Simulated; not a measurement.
## What each rung costs, and what it gives

The pair of H2S (SMILES S, atoms 1–3) and CH2F2 (SMILES FCF, atoms 4–8), both closed shells, in one local arrangement (a lower one may exist), relaxed at PBE0-D4/def2-TZVP:

S1  (-0.582, -0.125, -2.353)
H2  (-0.399, -1.241, -1.630)
H3  (0.603, 0.374, -1.968)
F4  (1.176, 0.725, 0.713)
C5  (0.017, 0.241, 1.222)
F6  (0.030, -1.107, 1.095)
H7  (-0.030, 0.493, 2.284)
H8  (-0.815, 0.640, 0.637)
(Å)

Interaction energies are counterpoise-corrected; the time is that of the whole pair.

Basis: as named in each row; cores frozen in the correlated methods. B3LYP uses VWN-RPA correlation. Extrapolation: Hartree–Fock as exp(−7.88 √X), correlation as X^−2.97.

Times are rough, for one single point on 4 threads of a shared host (Arm Neoverse V1).

The estimate by CCSD(T) at an estimated basis limit (MP2 extrapolated from triple and quadruple zeta, plus CCSD(T) − MP2 in triple zeta) is -9.7 kJ/mol.

```csv
method,basis,time (s),interaction energy (kJ/mol),method less estimate
HF,STO-3G,under 1,1.9,11.6
PBE-D4,STO-3G,under 1,-4.9,4.7
SPW92,def2-SVP,under 1,-13.8,-4.1
B3LYP-D4,6-31G,under 1,-10.7,-1.0
PBE-D4,def2-SVP,under 1,-9.9,-0.3
PBE0-D4,def2-SVP,under 1,-9.8,-0.2
revPBE-D4,def2-TZVPPD,2,-8.6,1.1
CCSD(T),def2-SVP,2,-3.8,5.9
BLYP-D4,def2-TZVPPD,2,-8.4,1.2
HSE06-D4,def2-TZVPPD,2,-9.8,-0.1
PBE-D4,def2-TZVPPD,2,-10.1,-0.5
PBE0-D4,def2-TZVPPD,2,-9.9,-0.2
B3LYP-D4,def2-TZVPPD,2,-9.3,0.3
wB97M-V,def2-SVP,3,-8.4,1.2
r2SCAN-D4,def2-TZVPPD,3,-10.1,-0.4
B2PLYP,def2-TZVPPD,4,-5.6,4.1
wB97X-V,def2-TZVPPD,6,-10.0,-0.4
B97M-V,def2-TZVPPD,7,-9.6,0.1
wB97M-V,def2-TZVPPD,7,-9.7,0.0
MP2,def2-QZVPPD,14,-9.3,0.4
CCSD(T),def2-TZVPPD,110,-8.4,1.2
```

The T1 diagnostic stays at or below 0.012.
